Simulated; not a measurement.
Job for the program: R-CCSD(T)/aug-cc-pVDZ on C2H8O2 (a complex).

Input:
```yaml
crystal:
  periodic: [false, false, false]
  atoms:
    - {symbol: C, position_ang: [0.67965386, 0.15442824, -0.06062472]}
    - {symbol: O, position_ang: [-0.51370295, 0.21170296, 0.72398516]}
    - {symbol: H, position_ang: [1.01781459, -0.87471143, -0.20691514]}
    - {symbol: H, position_ang: [1.44326810, 0.69474244, 0.49463225]}
    - {symbol: H, position_ang: [0.53995054, 0.63631019, -1.03192095]}
    - {symbol: H, position_ang: [-1.21288817, -0.27053569, 0.27076375]}
    - {symbol: C, position_ang: [0.48912378, 0.17789986, 4.15912212]}
    - {symbol: O, position_ang: [0.38792897, -0.85802879, 3.20127397]}
    - {symbol: H, position_ang: [1.08770329, 1.02339449, 3.79746460]}
    - {symbol: H, position_ang: [0.98302131, -0.23517017, 5.03906794]}
    - {symbol: H, position_ang: [-0.49285083, 0.55859663, 4.46533988]}
    - {symbol: H, position_ang: [-0.03730701, -0.49995815, 2.40551307]}
basis:
  gaussian:
    orbitals: aug-cc-pVDZ
magnetization: {spin_polarized: false}
correlation: {method: ccsd_t, electrons: outside_noble_gas}
scf: {lower_state_search: off}
```

Question: Give the final energy of this run.

Answer: -230.9210 hartree (reference determinant -230.1285, T1 diagnostic 0.011).

Question: How many basis functions does it have, and what does it roughly cost on one machine?

Answer: 164 functions; roughly 90 core-seconds.
